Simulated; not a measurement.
Input (B3LYP-D3(BJ)/def2-TZVP):

Input:
```yaml
crystal:
  periodic: [false, false, false]
  atoms:
    - {symbol: C, position_ang: [-0.24570532, -0.43765015, 0.07422028]}
    - {symbol: C, position_ang: [1.23685381, -0.07092039, 0.08531706]}
    - {symbol: C, position_ang: [-1.07256747, 0.84740609, 0.17557619]}
    - {symbol: H, position_ang: [-0.45870509, -1.07251899, 0.94672074]}
    - {symbol: H, position_ang: [-0.44214389, -1.06242209, -0.82389340]}
    - {symbol: H, position_ang: [1.87119930, -0.96198415, 0.08870920]}
    - {symbol: Cl, position_ang: [-2.85637018, 0.25714178, 0.08717842]}
    - {symbol: H, position_ang: [1.48556333, 0.52475058, -0.79363793]}
    - {symbol: H, position_ang: [1.46372480, 0.52515280, 0.96841155]}
    - {symbol: H, position_ang: [-0.98535779, 1.35286616, -0.82726441]}
basis:
  gaussian:
    orbitals: def2-TZVP
hamiltonian:
  xc: b3lyp
  dispersion: d3bj
total_charge: -1
relax: {f_tol: 0.002, max_steps: 150}
```

Output:

```
Functional definition: B3LYP
integrals: 0.08 GiB planned
1067 factors; their error is unknown
mean field: 0.73 GiB planned
mean field evaluation 1: about -15727.0889 eV, gradient 4.8e1 eV
mean field evaluation 2: about -15718.7958 eV, gradient 7.2e1 eV
mean field evaluation 4: about -15732.6617 eV, gradient 4.2e0 eV
mean field evaluation 8: about -15732.7048 eV, gradient 6.1e-2 eV
mean field evaluation 16: about -15732.7132 eV, gradient 1.2e-4 eV
mean field -15732.71323979 eV, -578.1665475463 hartree, gradient 3.4e-5 eV, S^2 0.000000; 0 other end points of the search recorded, 0 dependent functions left out
the calculation of the forces begins
reference -15732.71349793 eV, -578.1665570328 hartree; 21, 21 occupied and 145, 145 virtual orbitals, 1067 factors
relax step   1: F+E_penalty+E_count = -15733.03826963 eV  Δ(F+E_penalty+E_count) = +0.000e0 eV  max|allowed force component| = 6.290e-1 eV/Å  Δτ_max = 0.0000 Å  (29 SCF iters, accepted)
these checks for a lower state are left out or cut short: starts, cluster_reference, orbital_swaps, neighbouring_geometries, increment
integrals: 0.07 GiB planned
1067 factors; their error is unknown
mean field: 0.73 GiB planned
mean field -15732.73477307 eV, -578.1673388795 hartree, gradient 1.6e-5 eV, S^2 0.000000; 0 other end points of the search recorded, 0 dependent functions left out
the calculation of the forces begins
reference -15732.73503269 eV, -578.1673484204 hartree; 21, 21 occupied and 145, 145 virtual orbitals, 1067 factors
relax step   2: F+E_penalty+E_count = -15733.05740884 eV  Δ(F+E_penalty+E_count) = -1.914e-2 eV  max|allowed force component| = 5.840e-1 eV/Å  Δτ_max = 0.0489 Å  (32 SCF iters, accepted)
these checks for a lower state are left out or cut short: starts, cluster_reference, orbital_swaps, neighbouring_geometries, increment
integrals: 0.07 GiB planned
1067 factors; their error is unknown
mean field: 0.73 GiB planned
mean field evaluation 32: about -15732.7439 eV, gradient 1.5e-5 eV
mean field -15732.74388126 eV, -578.1676735994 hartree, gradient 1.5e-5 eV, S^2 0.000000; 0 other end points of the search recorded, 0 dependent functions left out
the calculation of the forces begins
reference -15732.74414126 eV, -578.1676831543 hartree; 21, 21 occupied and 145, 145 virtual orbitals, 1067 factors
relax step   3: F+E_penalty+E_count = -15733.06663077 eV  Δ(F+E_penalty+E_count) = -9.222e-3 eV  max|allowed force component| = 3.400e-1 eV/Å  Δτ_max = 0.0164 Å  (31 SCF iters, accepted)
these checks for a lower state are left out or cut short: starts, cluster_reference, orbital_swaps, neighbouring_geometries, increment
integrals: 0.07 GiB planned
1067 factors; their error is unknown
mean field: 0.73 GiB planned
mean field -15732.74776921 eV, -578.1678164789 hartree, gradient 1.6e-5 eV, S^2 0.000000; 0 other end points of the search recorded, 0 dependent functions left out
the calculation of the forces begins
reference -15732.74802871 eV, -578.1678260155 hartree; 21, 21 occupied and 145, 145 virtual orbitals, 1067 factors
relax step   4: F+E_penalty+E_count = -15733.06931600 eV  Δ(F+E_penalty+E_count) = -2.685e-3 eV  max|allowed force component| = 1.475e-1 eV/Å  Δτ_max = 0.0384 Å  (32 SCF iters, accepted)
these checks for a lower state are left out or cut short: starts, cluster_reference, orbital_swaps, neighbouring_geometries, increment
integrals: 0.07 GiB planned
1067 factors; their error is unknown
mean field: 0.73 GiB planned
mean field -15732.74965310 eV, -578.1678857109 hartree, gradient 1.6e-5 eV, S^2 0.000000; 0 other end points of the search recorded, 0 dependent functions left out
the calculation of the forces begins
reference -15732.74991285 eV, -578.1678952562 hartree; 21, 21 occupied and 145, 145 virtual orbitals, 1067 factors
relax step   5: F+E_penalty+E_count = -15733.07214076 eV  Δ(F+E_penalty+E_count) = -2.825e-3 eV  max|allowed force component| = 3.914e-2 eV/Å  Δτ_max = 0.0305 Å  (32 SCF iters, accepted)
these checks for a lower state are left out or cut short: starts, cluster_reference, orbital_swaps, neighbouring_geometries, increment
integrals: 0.07 GiB planned
1067 factors; their error is unknown
mean field: 0.73 GiB planned
mean field -15732.74986560 eV, -578.1678935200 hartree, gradient 1.6e-5 eV, S^2 0.000000; 0 other end points of the search recorded, 0 dependent functions left out
the calculation of the forces begins
reference -15732.75012544 eV, -578.1679030688 hartree; 21, 21 occupied and 145, 145 virtual orbitals, 1067 factors
relax step   6: F+E_penalty+E_count = -15733.07242192 eV  Δ(F+E_penalty+E_count) = -2.812e-4 eV  max|allowed force component| = 2.186e-2 eV/Å  Δτ_max = 0.0116 Å  (34 SCF iters, accepted)
these checks for a lower state are left out or cut short: starts, cluster_reference, orbital_swaps, neighbouring_geometries, increment
integrals: 0.07 GiB planned
1067 factors; their error is unknown
mean field: 0.73 GiB planned
mean field -15732.74999927 eV, -578.1678984321 hartree, gradient 1.5e-5 eV, S^2 0.000000; 0 other end points of the search recorded, 0 dependent functions left out
the calculation of the forces begins
reference -15732.75025923 eV, -578.1679079857 hartree; 21, 21 occupied and 145, 145 virtual orbitals, 1067 factors
relax step   7: F+E_penalty+E_count = -15733.07250198 eV  Δ(F+E_penalty+E_count) = -8.007e-5 eV  max|allowed force component| = 1.741e-2 eV/Å  Δτ_max = 0.0133 Å  (33 SCF iters, accepted)
these checks for a lower state are left out or cut short: starts, cluster_reference, orbital_swaps, neighbouring_geometries, increment
integrals: 0.07 GiB planned
1067 factors; their error is unknown
mean field: 0.73 GiB planned
mean field evaluation 64: about -15732.7500 eV, gradient 2.6e-4 eV
mean field -15732.75004197 eV, -578.1679000016 hartree, gradient 1.6e-5 eV, S^2 0.000000; 0 other end points of the search recorded, 0 dependent functions left out
the calculation of the forces begins
reference -15732.75030192 eV, -578.1679095543 hartree; 21, 21 occupied and 145, 145 virtual orbitals, 1067 factors
relax step   8: F+E_penalty+E_count = -15733.07255015 eV  Δ(F+E_penalty+E_count) = -4.817e-5 eV  max|allowed force component| = 3.978e-3 eV/Å  Δτ_max = 0.0030 Å  (34 SCF iters, accepted)
these checks for a lower state are left out or cut short: starts, cluster_reference, orbital_swaps, neighbouring_geometries, increment
integrals: 0.07 GiB planned
1067 factors; their error is unknown
mean field: 0.73 GiB planned
mean field -15732.75003189 eV, -578.1678996309 hartree, gradient 1.6e-5 eV, S^2 0.000000; 0 other end points of the search recorded, 0 dependent functions left out
the calculation of the forces begins
reference -15732.75029185 eV, -578.1679091844 hartree; 21, 21 occupied and 145, 145 virtual orbitals, 1067 factors
relax step   9: F+E_penalty+E_count = -15733.07255878 eV  Δ(F+E_penalty+E_count) = -8.627e-6 eV  max|allowed force component| = 1.603e-3 eV/Å  Δτ_max = 0.0031 Å  (35 SCF iters, accepted)
integrals: 0.07 GiB planned
1067 factors; their error is unknown
mean field: 0.73 GiB planned
mean field evaluation 96: about -15732.7500 eV, gradient 3.1e-4 eV
mean field -15732.75003189 eV, -578.1678996309 hartree, gradient 1.6e-5 eV, S^2 0.000000; 1 other end points of the search recorded, 0 dependent functions left out
the calculation of the forces begins
reference -15732.75029185 eV, -578.1679091844 hartree; 21, 21 occupied and 145, 145 virtual orbitals, 1067 factors
Total energy: -15733.07281874 eV, -578.1797618290 hartree
Atom 0 at    -0.246968    -0.428402     0.090954 Å, force    -0.000703     0.000505     0.001603 eV/Å
Atom 1 at     1.244290    -0.072440     0.081690 Å, force    -0.000553    -0.000814    -0.000839 eV/Å
Atom 2 at    -1.062931     0.851850     0.184445 Å, force     0.000997    -0.000108    -0.000037 eV/Å
Atom 3 at    -0.450674    -1.061651     0.963892 Å, force     0.001117    -0.000596     0.000263 eV/Å
Atom 4 at    -0.453884    -1.068077    -0.793485 Å, force    -0.000275     0.000484    -0.001046 eV/Å
Atom 5 at     1.878725    -0.966440     0.053672 Å, force     0.000297     0.000517     0.000349 eV/Å
Atom 6 at    -2.919730     0.250799     0.027517 Å, force     0.000192     0.000044    -0.000050 eV/Å
Atom 7 at     1.491874     0.537299    -0.794122 Å, force    -0.000135    -0.000303    -0.000085 eV/Å
Atom 8 at     1.498628     0.515236     0.967783 Å, force    -0.001133     0.000207     0.000186 eV/Å
Atom 9 at    -0.982837     1.343648    -0.801007 Å, force     0.000196     0.000064    -0.000343 eV/Å
Dipole moment:     0.488852    -0.425924    -0.244480 e Å
```
